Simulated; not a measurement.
# One elementary step

Start structure (CH$_{4}$NS, doublet), relaxed at PBE0-D4/def2-TZVP:

```
7
angstrom
C 0.6018 -0.9673 0.0250
N 0.2625 0.1701 0.4425
S -1.9268 1.2033 -0.5136
H 0.2124 -1.3068 -0.9349
H 1.2655 -1.6467 0.5686
H 0.6479 0.4109 1.3544
H -1.0634 2.1365 -0.9421
```

The step: CH₃N ([CH2][NH]) + HS → CH₄NS ([NH][CH2][SH]); bonds formed: C1–S3. Computed with an electronic-structure code (basis: def2-TZVPP and def2-QZVPP); correlated methods freeze the cores; orbitals are unrestricted. Extrapolation: Hartree–Fock as exp(−7.88 √X), correlation as X^−2.97. Energies below are by CCSD(T) at an estimated basis limit (MP2 extrapolated from triple and quadruple zeta, plus CCSD(T) − MP2 in triple zeta).

(1) What are the electronic barrier and the energy of the step, from the start structure to the end structure? (To be estimated.)

T1 diagnostic: at most 0.036. ⟨S²⟩ of the unrestricted Hartree–Fock references: 0.76 to 0.96 (a pure state has 0.75). The unrestricted reference is spin-contaminated, which hurts MP2 most.

## Answers

(1) The calculation gives: Barrier 5.82 kcal/mol; step energy -3.01 kcal/mol (downhill); reverse barrier, their difference, 8.83 kcal/mol. Barrier and step energy count from the start structure, the reverse barrier from the end structure.

The saddle point: One imaginary mode of 178i cm⁻¹.
| pair | start (Å) | saddle (Å) | end (Å) |
| --- | --- | --- | --- |
| C1–S3 | 3.38 | 2.47 | 1.83 |

Zero-point energy (harmonic, PBE0-D4): ZPE is 30.32 kcal/mol at the start and 30.37 kcal/mol at the saddle, so the barrier goes from 5.82 to 5.86 kcal/mol.

Labels in which every atom is bracketed show which atoms are joined, not bond orders.

For scale, one of the runs: CCSD(T)/def2-TZVPP, 160 basis functions, launched by `dft run in.yaml --threads 2 --pin off --events-out ev --progress --plain --max-ram 4352MiB`. Hardware: 2 CPU threads of an Arm Neoverse V2, shared host. Wall time 73 s; peak host memory 2.8 GiB.
